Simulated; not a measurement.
Input and output for C5H6O, SMILES `C#CCC(C)=O`.

```yaml
crystal:
  periodic: [false, false, false]
  atoms:
    - {symbol: C, position_ang: [-1.428608, -1.583297, -1.243186]}
    - {symbol: C, position_ang: [-0.525738, -1.315152, -0.271022]}
    - {symbol: C, position_ang: [0.405548, -1.054700, 0.663007]}
    - {symbol: C, position_ang: [0.617200, 0.396579, 0.748094]}
    - {symbol: C, position_ang: [0.349158, 1.402785, -0.393176]}
    - {symbol: O, position_ang: [0.865505, 1.047271, 1.907059]}
    - {symbol: H, position_ang: [-2.170384, -1.926562, -1.904624]}
    - {symbol: H, position_ang: [0.070783, -1.166085, 1.688177]}
    - {symbol: H, position_ang: [1.395275, -1.357700, 0.359012]}
    - {symbol: H, position_ang: [0.564585, 2.493445, 0.034862]}
    - {symbol: H, position_ang: [-0.862074, 1.499399, -0.712249]}
    - {symbol: H, position_ang: [0.766271, 1.223689, -1.229729]}
basis:
  gaussian: {orbitals: def2-TZVPP, final_grid: {core_spheres: 20, valence_spheres: 16, degree: 47}}
hamiltonian: {xc: {name: B97M-V}}
accuracy: high
scf: {lower_state_search: light}
output: {forces: true}
```

```sh
$ dft run in.yaml --threads 4 --pin off --events-out ev --progress --plain --max-ram 10444MiB
```

Shortened log:

```
Functional definition: B97M-V
4735 factors; integrals over basis functions are off by at most 4.5e-8 eV
mean field evaluation 1: about -7316.2590 eV, gradient 6.8e1 eV
mean field evaluation 2: about -7302.4363 eV, gradient 1.0e2 eV
mean field evaluation 4: about -7326.6589 eV, gradient 8.8e0 eV
mean field evaluation 8: about -7326.8430 eV, gradient 4.6e-1 eV
mean field evaluation 16: about -7326.8439 eV, gradient 6.6e-4 eV
mean field -7326.84386251 eV, -269.2565456340 hartree, gradient 2.3e-8 eV, S^2 0.000000; 0 other end points of the search recorded, 0 dependent functions left out
reference -7326.84386872 eV, -269.2565458622 hartree; 22, 22 occupied and 248, 248 virtual orbitals, 4735 factors
Total energy: -7326.84386872 eV, -269.2565458622 hartree
Atom 0 at    -1.428608    -1.583297    -1.243186 Å, force     7.535547     2.174512     8.102527 eV/Å
Atom 1 at    -0.525738    -1.315152    -0.271022 Å, force   -10.346391    -3.979170   -10.744800 eV/Å
Atom 2 at     0.405548    -1.054700     0.663007 Å, force     2.069107     2.232797     2.290750 eV/Å
Atom 3 at     0.617200     0.396579     0.748094 Å, force     0.267267     8.036568     4.823882 eV/Å
Atom 4 at     0.349158     1.402785    -0.393176 Å, force    -5.452621     3.207618     6.391668 eV/Å
Atom 5 at     0.865505     1.047271     1.907059 Å, force    -0.972339    -4.513970    -5.610383 eV/Å
Atom 6 at    -2.170384    -1.926562    -1.904624 Å, force    -0.251877     0.003258    -0.265099 eV/Å
Atom 7 at     0.070783    -1.166085     1.688177 Å, force     0.484924    -1.348500     0.242542 eV/Å
Atom 8 at     1.395275    -1.357700     0.359012 Å, force     0.451744    -1.108622     0.532317 eV/Å
Atom 9 at     0.564585     2.493445     0.034862 Å, force    -0.141975    -2.714455    -1.080577 eV/Å
Atom 10 at    -0.862074     1.499399    -0.712249 Å, force     3.137141    -0.719184     1.187258 eV/Å
Atom 11 at     0.766271     1.223689    -1.229729 Å, force     3.219472    -1.270853    -5.870086 eV/Å
Dipole moment:    -0.086950    -0.296887    -0.510691 e Å
```

Hardware: 4 threads of an Intel Xeon 6975P-C on a shared host. Wall time 17 s, peak host memory 2 GiB.
